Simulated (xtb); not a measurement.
xtb input (GFN2-xTB):

```bash
xtb mol.xyz --gfn 2 --sp --chrg 1 --uhf 1
```
mol.xyz:
```
11

C      0.89987723    -0.63980222     0.00820165
C      2.37731719    -0.24900855     0.01729122
C      0.00782472     0.58561474    -0.00172371
H      0.66398392    -1.24623472     0.88519130
H      0.67618002    -1.25155889    -0.86828578
H      3.01152601    -1.13632650     0.02439659
Cl    -1.74447778     0.13955873    -0.01255726
H      2.63841844     0.33933707    -0.86522713
H      2.62614223     0.34469621     0.89976719
H      0.15871891     1.20107121     0.88308760
H      0.17103800     1.19569335    -0.88807143
```

End of the output:

```
 q only:        6.232      -1.580      -1.941       0.078      -0.018      -4.291
  q+dip:        6.959      -1.360      -2.991       0.080      -0.012      -3.968
   full:        7.939      -1.264      -3.513       0.090      -0.012      -4.426

           -------------------------------------------------
          | TOTAL ENERGY              -14.017532479073 Eh   |
Note: The following floating-point exceptions are signalling: IEEE_UNDERFLOW_FLAG IEEE_DENORMAL
normal termination of xtb
          | GRADIENT NORM               0.036372338531 Eh/α |
          | HOMO-LUMO GAP               6.948551358466 eV   |
           -------------------------------------------------

------------------------------------------------------------------------
------------------------------------------------------------------------
 total:
 SCF:
```
